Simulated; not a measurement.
**Relaxing ZnGa3**

Level of theory: DFT PBE, scalar-relativistic, plane waves, PAW. Cutoff 420 eV, Γ-centred k mesh, Gaussian smearing, no spin polarisation in the final step.

ZnGa3 was placed on the A15 structure type (Pm-3n, No. 223), with Zn in place of Si, Ga in place of Cr, at a guessed volume.

```
CELL_PARAMETERS angstrom
5.16134 0.00000 0.00000
0.00000 5.16134 0.00000
0.00000 0.00000 5.16134
ATOMIC_POSITIONS crystal
Zn 0.00000 0.00000 0.00000
Zn 0.50000 0.50000 0.50000
Ga 0.00000 0.50000 0.25000
Ga 0.00000 0.50000 0.75000
Ga 0.25000 0.00000 0.50000
Ga 0.75000 0.00000 0.50000
Ga 0.50000 0.75000 0.00000
Ga 0.50000 0.25000 0.00000
```

Cell and atoms relax at zero pressure; the relaxation can't lower the symmetry of the start.

The zero of energy is the elements' standard structures at the same level; no fitted shifts are applied.

**Question.** Which crystal results?

**Answer.** It keeps Pm-3n (No. 223). The result has the A15 structure. Conventional cell: a = 5.288 Å. Zn is coordinated by 12 Ga at 2.96 Å; around Ga lie 2 Ga at 2.64 Å, 4 Zn at 2.96 Å and 8 Ga at 3.24 Å.

```
Zn Ga
1.0
     5.28765    0.00000    0.00000
     0.00000    5.28765    0.00000
     0.00000    0.00000    5.28765
Zn Ga
2 6
Direct
  0.00000 0.00000 0.00000
  0.50000 0.50000 0.50000
  0.00000 0.50000 0.25000
  0.00000 0.50000 0.75000
  0.25000 0.00000 0.50000
  0.75000 0.00000 0.50000
  0.50000 0.75000 0.00000
  0.50000 0.25000 0.00000
```

**Question.** What are its volume, energy, density and gap?

**Answer.** The volume per atom is 18.48 Å³. The density is 6.17 g/cm³ and the energy over the elements is 0.08 eV/atom. The gap on the 8×8×8 mesh is 0 eV (a metal).

The final run used a 8×8×8 mesh on its 8-atom cell and 0.10 eV smearing. For metals, differences of a few meV/atom aren't resolved. Symmetry constrained the relaxation, so the result can be a saddle point. The steps took of the order of 2.4 core-minutes in all.